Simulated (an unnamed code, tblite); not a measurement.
Removing and adding an electron: C6H4. Total charge 0; singlet. Geometry: B3LYP-D4/def2-SVP. The unnamed code, gas phase; energy differences of separate SCF runs; the oxidised species was run as a doublet alone; the reduced species was run as a doublet alone.

```xyz
10

C    -0.340    0.400   -1.001
C     0.845   -0.313   -0.911
C    -0.930    0.454    0.454
C     1.026   -0.689    0.442
C    -1.496    1.005   -0.644
C    -0.035   -0.231    1.260
H     1.882   -1.265    0.810
H    -2.352    1.580   -1.013
H     1.524   -0.547   -1.731
H    -0.123   -0.395    2.334
```

The xTB rows come from tblite. The structure comes from a short search, and lower isomers may exist.

```
              level  −HOMO (eV)  vertical IE (eV)  −LUMO (eV)  vertical EA (eV)  HOMO–LUMO gap (eV)  IE − EA (eV)
           GFN1-xTB       10.92             14.35        7.52              4.15                3.40         10.20
   PBE-D4/def2-TZVP        5.68              8.77        1.95                 –                3.73             –
r2SCAN-D4/def2-TZVP        5.82              8.64        1.76                 –                4.06             –
  PBE0-D4/def2-TZVP        6.66              8.70        1.01                 –                5.65             –
```

Task: Estimate the rows for GFN2-xTB, PBE-D4/def2-TZVPD, r2SCAN-D4/def2-TZVPD, PBE0-D4/def2-TZVPD.

Result: 
```
               level  −HOMO (eV)  vertical IE (eV)  −LUMO (eV)  vertical EA (eV)  HOMO–LUMO gap (eV)  IE − EA (eV)                       remarks
            GFN2-xTB        9.96             13.53        6.68              3.18                3.28         10.35                             –
   PBE-D4/def2-TZVPD        5.70                 –        1.99             -0.72                3.72             –  HOMO above zero (-1 doublet)
r2SCAN-D4/def2-TZVPD        5.83                 –        1.78             -0.76                4.05             –  HOMO above zero (-1 doublet)
  PBE0-D4/def2-TZVPD        6.68                 –        1.06             -0.75                5.62             –  HOMO above zero (-1 doublet)
```

   A HOMO above zero means that the electron is unbound at that level or that self-interaction error raises the level; the energy of removing that electron tells which. Raw xTB energy differences between charge states are shifted by several eV; the methods need an empirical correction for them. A negative affinity means that the extra electron isn't bound; its size then hangs on the basis.

Wall times with 10 atoms in the input: PBE-D4/def2-TZVP single point in the unnamed code (2 runs), 2.4 to 5 s each on 4 threads; PBE0-D4/def2-TZVP single point in the unnamed code (2 runs), 6 to 8.5 s each on 4 threads; r2SCAN-D4/def2-TZVP single point in the unnamed code (2 runs), 5 to 12 s each on 4 threads; PBE0-D4/def2-TZVPD single point in the unnamed code (2 runs), 5.5 to 14 s each on 4 threads; r2SCAN-D4/def2-TZVPD single point in the unnamed code (2 runs), 8 to 17 s each on 4 threads; PBE-D4/def2-TZVPD single point in the unnamed code (2 runs), 4.2 to 21 s each on 4 threads. They ran on Arm Neoverse N1. Each time covers all that its run computed. The hosts were shared, so the times are rough. The unnamed code was a development build.
